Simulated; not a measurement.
# C2H4OS: the cost of one run

Program: an electronic-structure code, Gaussian basis. Level of theory: the settings change from run to run. These are calculated values, not measurements.

## 1. The molecule

The geometry comes from an earlier relaxation with PBE0-D4 in a triple-zeta def2 set; it is a stationary point, not always the lowest conformer.

8 atoms, charge 0, spin multiplicity 1.

Atoms are counted from 1 here; the program's logs count them from 0.

Bond lengths: O1–S2 1.475 Å, S2–C3 1.814 Å, S2–C4 1.814 Å, C3–C4 1.488 Å, C3–H5 1.084 Å, C3–H6 1.084 Å, C4–H7 1.084 Å, C4–H8 1.084 Å. Angles: O1–S2–C3 111.2°, O1–S2–C4 111.2°, C3–S2–C4 48.4°, S2–C3–C4 65.8°, S2–C3–H5 116.3°, S2–C3–H6 111.8°, C4–C3–H5 119.4°, C4–C3–H6 117.8°, H5–C3–H6 115.8°, S2–C4–C3 65.8°, S2–C4–H7 116.3°, S2–C4–H8 111.8°, C3–C4–H7 119.4°, C3–C4–H8 117.8°, H7–C4–H8 115.8°.

## 2. wB97M-V/def2-TZVP

Set apart from the defaults: atoms shaken by 0.15 Å, high accuracy.

The input, in.yaml:

```yaml
crystal:
  periodic: [false, false, false]
  atoms:
    - {symbol: O, position_ang: [-0.217102, -0.572332, 1.938083]}
    - {symbol: S, position_ang: [0.741599, -0.338700, 1.001917]}
    - {symbol: C, position_ang: [0.115817, 0.716015, -0.232118]}
    - {symbol: C, position_ang: [-0.343707, -0.614577, -0.515086]}
    - {symbol: H, position_ang: [0.943428, 1.446808, -0.768015]}
    - {symbol: H, position_ang: [-0.785465, 1.472762, 0.197099]}
    - {symbol: H, position_ang: [0.284575, -0.941660, -1.570001]}
    - {symbol: H, position_ang: [-1.142331, -1.213134, -0.190110]}
basis:
  gaussian: {orbitals: def2-TZVP}
hamiltonian: {xc: {name: wB97M-V}}
accuracy: high
output: {forces: true}
```

Launch:

```bash
$ dft run in.yaml --threads 2 --pin off --events-out ev --progress --plain --max-ram 22528MiB --backend cpu
```

Q: Estimate wall time and peak memory on 2 threads of AMD EPYC 7R13, shared host.

About 38 s, with a peak of 1 GiB.
